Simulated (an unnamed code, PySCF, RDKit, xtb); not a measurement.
# Si2H5S+: a search for the lowest isomer

Only the formula Si2H5S+ is given (charge +1). Aim: find the structure of lowest free energy at 298.15 K, then its properties.

The funnel: GFN2-xTB relaxations, single points with a density functional, relaxations at PBE0-D3(BJ)/def2-SVP, harmonic vibrations, and a last energy at a higher level. All values are calculated.

7 further runs of the same task are left out: 7 set aside as unsound or not needed.

### Step 1. Possible bonding patterns

A program enumerates the bonding patterns with one Lewis structure each (two rings at most, one unusual centre or charged pair), with their diastereomers. O–O, O–halogen and N–halogen bonds and N–N–N chains are not drawn. That gives 11 candidates.

```csv
label,SMILES,spin
c113,[SiH2]=[SH][SiH2+],singlet
c190,[SiH+]=[SH][SiH3],singlet
c254,[SiH2]1[SiH2][SH+]1,singlet
c272,[SiH3][SiH]=[SH+],singlet
c273,[SiH][SiH2][SH2+],triplet
c342,[SiH2+][SiH2]S,singlet
c384,[SiH][SiH2][SH2+],singlet
c568,[SiH2]=[S+][SiH3],singlet
c785,[SiH3][Si][SH2+],triplet
c818,[SiH3][Si][SH2+],singlet
c956,[SiH2]=[SiH][SH2+],singlet
```

Candidates are built by distance geometry, with a force field where one applies, in up to four conformers (letters a to d). 6 starts with atoms placed at random are added, to find patterns that the rules miss.

### Step 2. Cheap relaxation of all starts

All 17 starts are relaxed the same way. One of them, c956a (enumerated, embedded by distance geometry and MMFF94), in full:

The input, start.xyz:

```xyz
8
c956a
S     -0.203689    -0.217064     1.777124
Si    -2.836850    -0.595440    -0.773688
Si    -2.181132     0.249491     1.314489
H     -2.442504    -1.974025    -1.062892
H     -4.218818    -0.205623    -1.199221
H     -2.560056     1.628990     1.595677
H     -0.312981    -0.262621     3.108452
H      0.354549     0.991713     1.635192
```

Run with:

```console
$ xtb start.xyz --gfn 2 --opt --chrg 1
```

The log of the run, shortened:

```text
* xtb version 6.7.1
[...]
          :  # basis functions                  35          :
[...]
          :  # electrons                        18          :
[...]
          :  Hamiltonian                  GFN2-xTB          :
[...]
          :  net charge                          1          :
          :  unpaired electrons                  0          :
[...]
   *** convergence criteria satisfied after 15 iterations ***
[...]
   *** GEOMETRY OPTIMIZATION CONVERGED AFTER 46 ITERATIONS ***
[...]
   *** convergence criteria satisfied after 3 iterations ***
[...]
         ::                     SUMMARY                     ::
         :::::::::::::::::::::::::::::::::::::::::::::::::::::
         :: total energy              -8.786194957011 Eh    ::
         :: gradient norm              0.000822493672 Eh/a0 ::
         :: HOMO-LUMO gap              1.795973128961 eV    ::
         ::.................................................::
         :: SCC energy                -8.837796333126 Eh    ::
         :: -> isotropic ES            0.098036064421 Eh    ::
         :: -> anisotropic ES         -0.011966170421 Eh    ::
         :: -> anisotropic XC         -0.030161281094 Eh    ::
         :: -> dispersion             -0.004924766314 Eh    ::
         :: repulsion energy           0.051601376115 Eh    ::
         :: add. restraining           0.000000000000 Eh    ::
         :: total charge               1.000000000000 e     ::
         :::::::::::::::::::::::::::::::::::::::::::::::::::::
[...]
         9        2.0000           -0.5224684             -14.2171 (HOMO)
        10                         -0.4564676             -12.4211 (LUMO)
[...]
     #   Z          covCN         q      C6AA      α(0)
     1  16 S        2.449    -0.234   151.084    20.688
     2  14 Si       2.779     0.416   178.171    29.308
     3  14 Si       2.459     0.408   179.965    29.333
     4   1 H        0.917    -0.033     3.698     3.008
     5   1 H        0.913     0.053     2.290     2.367
     6   1 H        0.908    -0.020     3.430     2.897
     7   1 H        0.923     0.201     1.092     1.634
     8   1 H        0.923     0.209     1.056     1.607
[...]
     #   Z sym  total        # sym  WBO       # sym  WBO       # sym  WBO
 ---------------------------------------------------------------------------
     1  16 S    2.248 --     7 H    0.952     8 H    0.949     3 Si   0.307
     2  14 Si   3.249 --     3 Si   1.317     4 H    0.930     5 H    0.897
     3  14 Si   2.656 --     2 Si   1.317     6 H    0.913     1 S    0.307
     4   1 H    0.999 --     2 Si   0.930
     5   1 H    0.997 --     2 Si   0.897
     6   1 H    1.000 --     3 Si   0.913
     7   1 H    0.959 --     1 S    0.952
     8   1 H    0.956 --     1 S    0.949
 ---------------------------------------------------------------------------
[...]
molecular dipole:
                 x           y           z       tot (Debye)
 q only:       -4.237      -0.148       1.905
   full:       -4.026      -0.067       1.821      11.233
molecular quadrupole (traceless):
[...]
          | TOTAL ENERGY               -8.786194957011 Eh   |
          | GRADIENT NORM               0.000822493672 Eh/α |
          | HOMO-LUMO GAP               1.795973128961 eV   |
           -------------------------------------------------
[...]
```

### Step 3. Distinct minima at GFN2-xTB

17 of the 17 relaxations converged; 2 ended on a minimum already found. 15 distinct structures remain:

```csv
label,start,SMILES after,spin,energy (kcal/mol),note
c568a,drawn,[SiH2]=[S+][SiH3],singlet,0.0,
c272a,drawn,[SiH3][SiH]=[SH+],singlet,23.7,
c342a,drawn,[SiH2+][SiH2]S,singlet,27.4,
c113a,drawn,[SiH2]1[SiH2][SH+]1,singlet,28.0,bonds changed
c767,random,[SiH][SH][SiH3] ‡,singlet,31.5,
c190a,drawn,[SiH][SH][SiH3] ‡,singlet,32.8,
c384a,drawn,[SiH][SiH2][SH2+],singlet,50.0,
c610,random and drawn,[SH2].[SiH][SiH2] ‡,singlet,51.8,loosely bound
c362,random,[SH2].[Si][SiH3] ‡,singlet,57.2,loosely bound
c818a,drawn,[SH2].[Si][SiH3] ‡,singlet,59.1,loosely bound
c273a,drawn,[SH2].[SiH][SiH2] ‡,triplet,79.4,fell apart
c593,random,[H][H].[SiH][SH][SiH] ‡,singlet,87.4,fell apart
c785a,drawn,[SiH3][Si][SH2+],triplet,87.8,
c957,random,[H][H].[SH2].[Si][SiH] ‡,singlet,99.1,fell apart
c205,random,[H][H].[SiH2].[Si][SH] ‡,singlet,105.2,H-bridged
```

‡ marks the bonded skeleton alone, with all bonds drawn single: no Lewis structure was assigned that passes a check against the bond lengths.

GFN2-xTB has no spin polarisation, so it can't rank spin states and is rough for open shells.

### Step 4. Second filter: single points

A choice of the minima (the low ones first, few conformers of a pattern, up to a cap) and the lowest that fell apart get a single point at r2SCAN-D4/def2-SVP on the tight-binding geometry, and one at HF/STO-3G for comparison. The lowest singlets are also tried as triplets at the same geometry (label ending in t). The first, c568a:

The input, input.yaml:

```yaml
crystal:
  periodic: [false, false, false]
  atoms:
    - {symbol: S, position_ang: [-1.980671, -1.178878, 0.451335]}
    - {symbol: Si, position_ang: [-3.355473, 0.036968, -0.443773]}
    - {symbol: Si, position_ang: [-0.465635, -0.129270, 1.885462]}
    - {symbol: H, position_ang: [-3.400606, 1.482073, -0.329831]}
    - {symbol: H, position_ang: [-4.346870, -0.637310, -1.250483]}
    - {symbol: H, position_ang: [0.505879, -1.206563, 1.962680]}
    - {symbol: H, position_ang: [-1.317641, 0.116792, 3.041645]}
    - {symbol: H, position_ang: [-0.103235, 1.054932, 1.114515]}
basis:
  gaussian: {orbitals: def2-SVP}
total_charge: 1
magnetization: {spin_polarized: false}
hamiltonian: {xc: r2scan, dispersion: d4}
scf: {lower_state_search: "off"}
```

Run with:

```console
$ dft run input.yaml --threads 1 --pin off --max-ram 2610MiB --events-out events.jsonl --progress --plain --runs-dir runs
```

The log of the run, shortened:

```text
Warning: RAYON_NUM_THREADS=1 ignored (pool sized by the plan → 1); use --threads N
Functional definition: r2SCAN
  name "r2SCAN"
[...]
887 factors; their error is unknown
[...]
mean field -26653.94409779 eV, -979.5143789016 hartree, gradient 7.3e-6 eV, S^2 0.000000; 0 other end points of the search recorded, 0 dependent functions left out
reference -26653.94410806 eV, -979.5143792788 hartree; 24, 24 occupied and 55, 55 virtual orbitals, 887 factors
Total energy: -26653.98205356 eV, -979.5157737503 hartree
Checks for a lower state left out: stability, starts, cluster_reference, orbital_swaps, neighbouring_geometries, increment
```

Wall time 4.5 s (1 thread of AMD EPYC (Zen 3), shared host).

Relative energies in kcal/mol, each column from its lowest structure that stays in one piece:

```csv
label,SMILES,spin,GFN2-xTB,HF/STO-3G,r2SCAN-D4/def2-SVP
c568a,[SiH2]=[S+][SiH3],singlet,0.0,1.9,0.0
c113a,[SiH2]1[SiH2][SH+]1,singlet,28.0,4.9,0.1
c272a,[SiH3][SiH]=[SH+],singlet,23.7,0.0,5.4
c767,[SiH][SH][SiH3] ‡,singlet,31.5,8.5,25.1
c190a,[SiH][SH][SiH3] ‡,singlet,32.8,9.2,26.0
c342a,[SiH2+][SiH2]S,singlet,27.4,18.5,27.8
c273a,[SH2].[SiH][SiH2] ‡,triplet,79.4,87.3,65.8
c568at,[SiH2]=[S+][SiH3],triplet,–,–,75.5
c272at,[SiH3][SiH]=[SH+],triplet,–,–,80.8
c113at,[SiH2]1[SiH2][SH+]1,triplet,–,–,108.0
```

‡ marks the bonded skeleton alone, with all bonds drawn single: no Lewis structure was assigned that passes a check against the bond lengths.

### Step 5. Third filter: density-functional geometries

3 candidates are relaxed at PBE0-D3(BJ)/def2-SVP (chosen among the lowest in one piece). The first, c568a:

input.yaml, as its differences from that of step 4:

```diff
@@ -12,6 +12,11 @@
 basis:
-  gaussian: {orbitals: def2-SVP}
+  gaussian:
+    orbitals: def2-SVP
 total_charge: 1
-magnetization: {spin_polarized: false}
-hamiltonian: {xc: r2scan, dispersion: d4}
-scf: {lower_state_search: "off"}
+hamiltonian:
+  xc: {name: PBE0}
+  dispersion: d3bj
+scf:
+  lower_state_search: off
+relax:
+  f_tol: 0.003
```

Run with:

```console
$ dft run input.yaml --threads 1 --pin off --max-ram 2610MiB --events-out events.jsonl --progress --plain --runs-dir runs
```

The log of the run, shortened:

```text
Warning: RAYON_NUM_THREADS=1 ignored (pool sized by the plan → 1); use --threads N
[...]
Functional definition: PBE0
  name "PBE0"
[...]
792 factors; integrals over basis functions are off by at most 3.7e-4 eV
[...]
mean field -26645.59701081 eV, -979.2076291128 hartree, gradient 4.9e-6 eV, S^2 0.000000; 0 other end points of the search recorded, 0 dependent functions left out
[...]
reference -26645.59703698 eV, -979.2076300748 hartree; 24, 24 occupied and 55, 55 virtual orbitals, 792 factors
relax step   1: F+E_penalty+E_count = -26645.77916194 eV  Δ(F+E_penalty+E_count) = +0.000e0 eV  max|allowed force component| = 9.927e-1 eV/Å  Δτ_max = 0.0000 Å  (13 SCF iters, accepted)
[...]
relax step   6: F+E_penalty+E_count = -26645.92695452 eV  Δ(F+E_penalty+E_count) = -2.664e-3 eV  max|allowed force component| = 4.841e-2 eV/Å  Δτ_max = 0.0359 Å  (15 SCF iters, accepted)
[...]
Total energy: -26645.94764208 eV, -979.2205145746 hartree
Atom 0 at    -2.328208    -1.314921     0.848047 Å, force     0.000579    -0.001106     0.000785 eV/Å
Atom 1 at    -3.171366    -0.017754    -0.447278 Å, force     0.000150     0.001883     0.000041 eV/Å
Atom 2 at    -0.682893    -0.129895     1.852558 Å, force    -0.000516     0.000608     0.000757 eV/Å
Atom 3 at    -2.696074     1.377254    -0.588386 Å, force     0.000057    -0.000467    -0.000015 eV/Å
Atom 4 at    -4.296801    -0.526735    -1.257792 Å, force    -0.000913    -0.000528    -0.000857 eV/Å
Atom 5 at     0.534111    -0.898913     1.506675 Å, force     0.000414    -0.000303    -0.000210 eV/Å
Atom 6 at    -1.073179    -0.170576     3.280256 Å, force     0.000095    -0.000049    -0.000536 eV/Å
Atom 7 at    -0.749841     1.220283     1.237471 Å, force     0.000134    -0.000038     0.000036 eV/Å
Dipole moment:    -0.254253     0.479741    -0.426949 e Å
Checks for a lower state left out: stability, starts, cluster_reference, orbital_swaps, neighbouring_geometries, increment
```

It took 92 s on 1 thread of AMD EPYC (Zen 3), shared host.

Energy change by step (eV): 0.0000, -0.0893, -0.1306, -0.1395, -0.1451, -0.1478, -0.1508, -0.1550, -0.1574, -0.1613, -0.1650, -0.1644, -0.1666, -0.1621, -0.1677, -0.1680, -0.1682, -0.1684, -0.1684, -0.1684, -0.1684, -0.1685, -0.1685.

After the run. Bond lengths: S1–Si2 2.018 Å, S1–Si3 2.263 Å, Si2–H4 1.480 Å, Si2–H5 1.477 Å, Si3–H6 1.481 Å, Si3–H7 1.481 Å, Si3–H8 1.485 Å. Angles: Si2–S1–Si3 104.6°, S1–Si2–H4 122.2°, S1–Si2–H5 116.7°, S1–Si3–H6 102.8°, S1–Si3–H7 102.8°, S1–Si3–H8 105.0°, H4–Si2–H5 121.1°, H6–Si3–H7 115.3°, H6–Si3–H8 114.4°, H7–Si3–H8 114.4°.

### Step 6. After refinement

```csv
label,spin,r2SCAN-D4/def2-SVP (kcal/mol),"PBE0-D3(BJ)/def2-SVP, relaxed (kcal/mol)",time
c113a,singlet,0.1,0.0,24 s
c568a,singlet,0.0,0.5,92 s
c272a,singlet,5.4,6.1,51 s
```

c113a: Bond lengths: S1–Si2 2.309 Å, S1–Si3 2.309 Å, Si2–Si3 2.273 Å, Si2–H4 1.480 Å, Si2–H5 1.480 Å, S1–H6 1.358 Å, Si3–H7 1.480 Å, Si3–H8 1.480 Å. Some angles: S1–Si2–Si3 60.5°, Si2–S1–Si3 59.0°, S1–Si3–Si2 60.5°, S1–Si2–H4 108.3°, S1–Si2–H5 106.2°, Si3–Si2–H4 119.9°, Si3–Si2–H5 119.7°, Si2–S1–H6 96.6°, Si3–S1–H6 96.6°, S1–Si3–H7 106.2°.

c568a: Bond lengths: S1–Si2 2.018 Å, S1–Si3 2.263 Å, Si2–H4 1.480 Å, Si2–H5 1.477 Å, Si3–H6 1.481 Å, Si3–H7 1.481 Å, Si3–H8 1.485 Å. Angles: Si2–S1–Si3 104.6°, S1–Si2–H4 122.2°, S1–Si2–H5 116.7°, S1–Si3–H6 102.8°, S1–Si3–H7 102.8°, S1–Si3–H8 105.0°, H4–Si2–H5 121.1°, H6–Si3–H7 115.3°, H6–Si3–H8 114.4°, H7–Si3–H8 114.4°.

c272a: Bond lengths: S1–Si3 2.055 Å, Si2–Si3 2.369 Å, Si2–H4 1.485 Å, Si2–H5 1.487 Å, Si2–H6 1.487 Å, Si3–H7 1.485 Å, S1–H8 1.357 Å. Angles: S1–Si3–Si2 125.3°, S1–Si3–H7 108.4°, Si2–Si3–H7 126.3°, Si3–S1–H8 95.9°, Si3–Si2–H4 104.5°, Si3–Si2–H5 103.2°, Si3–Si2–H6 103.2°, H4–Si2–H5 114.9°, H4–Si2–H6 114.9°, H5–Si2–H6 114.1°.

### Step 7. Are they minima? Harmonic frequencies

The lowest few in one piece go on as finalists. Harmonic vibrations at PBE0-D3(BJ)/def2-SVP test each finalist and give the zero-point energy and the thermal terms. The first, c113a:

The input, input.yaml:

```yaml
crystal:
  periodic: [false, false, false]
  atoms:
    - {symbol: S, position_ang: [-2.321651, -1.475233, 1.163591]}
    - {symbol: Si, position_ang: [-2.507177, 0.465322, -0.074617]}
    - {symbol: Si, position_ang: [-0.628448, 0.095188, 1.149989]}
    - {symbol: H, position_ang: [-3.609865, 1.274491, 0.491770]}
    - {symbol: H, position_ang: [-2.551768, 0.046482, -1.493087]}
    - {symbol: H, position_ang: [-2.954432, -1.014311, 2.273823]}
    - {symbol: H, position_ang: [0.538591, -0.562249, 0.521281]}
    - {symbol: H, position_ang: [-0.511150, 0.663966, 2.511674]}
basis:
  gaussian: {orbitals: def2-SVP}
hamiltonian: {xc: {name: PBE0}, dispersion: d3bj}
total_charge: 1
phonons: {}
scf: {lower_state_search: "off"}
magnetization: {spin_polarized: false, initial_magnetization: 0}
```

Run with:

```console
$ dft run input.yaml --threads 1 --pin off --max-ram 2610MiB --events-out events.jsonl --progress --plain --runs-dir runs
```

The log of the run, shortened:

```text
Warning: RAYON_NUM_THREADS=1 ignored (pool sized by the plan → 1); use --threads N
Functional definition: PBE0
  name "PBE0"
[...]
796 factors; integrals over basis functions are off by at most 4.9e-4 eV
[...]
mean field -26645.77950929 eV, -979.2143358084 hartree, gradient 3.1e-6 eV, S^2 0.000000; 0 other end points of the search recorded, 0 dependent functions left out
[...]
reference -26645.77953375 eV, -979.2143367074 hartree; 24, 24 occupied and 55, 55 virtual orbitals, 796 factors
[...]
796 factors; integrals over basis functions are off by at most 4.9e-4 eV
[...]
mean field -26645.77946698 eV, -979.2143342535 hartree, gradient 2.9e-6 eV, S^2 0.000000; 0 other end points of the search recorded, 0 dependent functions left out
[...]
reference -26645.77949145 eV, -979.2143351526 hartree; 24, 24 occupied and 55, 55 virtual orbitals, 796 factors
[...]
Atom 1 at    -2.507177     0.465322    -0.074617 Å, force    -0.001029    -0.000427    -0.000421 eV/Å
Atom 2 at    -0.628448     0.095188     1.149989 Å, force     0.000595    -0.000718     0.000621 eV/Å
Atom 3 at    -3.609865     1.274491     0.491770 Å, force     0.000288     0.000130     0.000073 eV/Å
Atom 4 at    -2.551768     0.046482    -1.493087 Å, force    -0.000029     0.000155     0.000007 eV/Å
Atom 5 at    -2.954432    -1.014311     2.273823 Å, force    -0.000301     0.000036     0.000392 eV/Å
Atom 6 at     0.538591    -0.562249     0.521281 Å, force    -0.000037     0.000096     0.000058 eV/Å
Atom 7 at    -0.511150     0.663966     2.511674 Å, force    -0.000060     0.000262    -0.000108 eV/Å
Dipole moment:     0.011284     0.361777     0.092054 e Å
Vibrations: 278.36 338.62 394.01 416.53 518.22 522.91 591.18 602.14 688.58 706.11 714.66 863.62 885.23 2293.01 2293.07 2332.91 2338.52 2670.39 cm⁻¹, zero-point energy 1.205627 eV
Checks for a lower state left out: stability, starts, cluster_reference, orbital_swaps, neighbouring_geometries, increment
```

It took 1.8 min on 1 thread of AMD EPYC (Zen 3), shared host.

### Step 8. Thermal terms of the finalists

At 298.15 K and 1 atm, ideal gas, rigid rotor and harmonic oscillator:

```csv
label,SMILES,spin,point group,lowest mode (cm⁻¹),zero-point (kcal/mol),G − E (kcal/mol)
c113a,[SiH2]1[SiH2][SH+]1,singlet,Cs,278,27.8,10.0
c568a,[SiH2]=[S+][SiH3],singlet,Cs,74,27.4,8.7
c272a,[SiH3][SiH]=[SH+],singlet,Cs,50,27.2,8.0
```

### Step 9. Last filter: a higher level

Single points at CCSD(T)/def2-TZVP on the refined geometries decide the order.

c113a, CCSD(T)/def2-TZVP:

The input, input.yaml:

```yaml
crystal:
  periodic: [false, false, false]
  atoms:
    - symbol: S
      position_ang: [-2.321651, -1.475233, 1.163591]
    - symbol: Si
      position_ang: [-2.507177, 0.465322, -0.074617]
    - symbol: Si
      position_ang: [-0.628448, 0.095188, 1.149989]
    - symbol: H
      position_ang: [-3.609865, 1.274491, 0.491770]
    - symbol: H
      position_ang: [-2.551768, 0.046482, -1.493087]
    - symbol: H
      position_ang: [-2.954432, -1.014311, 2.273823]
    - symbol: H
      position_ang: [0.538591, -0.562249, 0.521281]
    - symbol: H
      position_ang: [-0.511150, 0.663966, 2.511674]
basis:
  gaussian:
    orbitals: def2-TZVP
total_charge: 1
correlation:
  method: ccsd_t
  frozen_orbitals: {H: 0, Si: 5, S: 5}
```

Run with:

```console
$ dft run input.yaml --threads 1 --pin off --max-ram 2610MiB --events-out events.jsonl --progress --plain --runs-dir runs
```

The log of the run, shortened:

```text
Warning: RAYON_NUM_THREADS=1 ignored (pool sized by the plan → 1); use --threads N
Functional definition: HF
  name "HF"
[...]
913 factors; integrals over basis functions are off by at most 1.1e-3 eV
[...]
mean field -26615.19161262 eV, -978.0902513391 hartree, gradient 2.9e-6 eV, S^2 0.000000; 0 other end points of the search recorded, 0 dependent functions left out
15 core orbitals not correlated: weight in the atoms' cores, before any rotation towards them, 1.000 or more for the frozen orbitals, at most 0.000 for the correlated occupied ones
reference -26615.19161262 eV, -978.0902513391 hartree; 9, 9 occupied and 117, 117 virtual orbitals, 913 factors
second order -10.54641838 eV of doubles, -0.00000000 eV of singles
cycle   1  -11.60217600 eV  change    -1.1e0 eV  update   8.8e-2
[...]
cycle   9  -12.07212167 eV  change    4.4e-6 eV  update   1.6e-5
perturbative correction -0.52324770 eV, -0.0192289982 hartree
Total energy: -26627.78698199 eV, -978.5531226259 hartree
```

It took 22 s on 1 thread of AMD EPYC (Zen 3), shared host; peak memory 0.72 GiB.

### Step 10. c568a at CCSD(T)/def2-TZVP

The input, input.yaml:

```yaml
crystal:
  periodic: [false, false, false]
  atoms:
    - {symbol: S, position_ang: [-2.328208, -1.314921, 0.848047]}
    - {symbol: Si, position_ang: [-3.171366, -0.017754, -0.447278]}
    - {symbol: Si, position_ang: [-0.682893, -0.129895, 1.852558]}
    - {symbol: H, position_ang: [-2.696074, 1.377254, -0.588386]}
    - {symbol: H, position_ang: [-4.296801, -0.526735, -1.257792]}
    - {symbol: H, position_ang: [0.534111, -0.898913, 1.506675]}
    - {symbol: H, position_ang: [-1.073179, -0.170576, 3.280256]}
    - {symbol: H, position_ang: [-0.749841, 1.220283, 1.237471]}
basis:
  gaussian: {orbitals: def2-TZVP}
correlation: {method: ccsd_t, frozen_orbitals: {H: 0, Si: 5, S: 5}}
total_charge: 1
```

Run with:

```console
$ dft run input.yaml --threads 1 --pin off --max-ram 2610MiB --events-out events.jsonl --progress --plain --runs-dir runs
```

The log of the run, shortened:

```text
Warning: RAYON_NUM_THREADS=1 ignored (pool sized by the plan → 1); use --threads N
Functional definition: HF
  name "HF"
[...]
909 factors; integrals over basis functions are off by at most 1.2e-3 eV
[...]
mean field -26615.60049777 eV, -978.1052775909 hartree, gradient 2.3e-6 eV, S^2 0.000000; 0 other end points of the search recorded, 0 dependent functions left out
15 core orbitals not correlated: weight in the atoms' cores, before any rotation towards them, 1.000 or more for the frozen orbitals, at most 0.000 for the correlated occupied ones
reference -26615.60049777 eV, -978.1052775909 hartree; 9, 9 occupied and 117, 117 virtual orbitals, 909 factors
second order -10.37359080 eV of doubles, -0.00000000 eV of singles
cycle   1  -11.38590281 eV  change    -1.0e0 eV  update   9.1e-2
[...]
cycle  10  -11.86881898 eV  change    1.8e-5 eV  update   1.2e-5
perturbative correction -0.50737197 eV, -0.0186455760 hartree
Total energy: -26627.97668872 eV, -978.5600942196 hartree
```

It took 22 s on 1 thread of AMD EPYC (Zen 3), shared host; peak memory 0.71 GiB.

(Continued in part 2 of 2.)
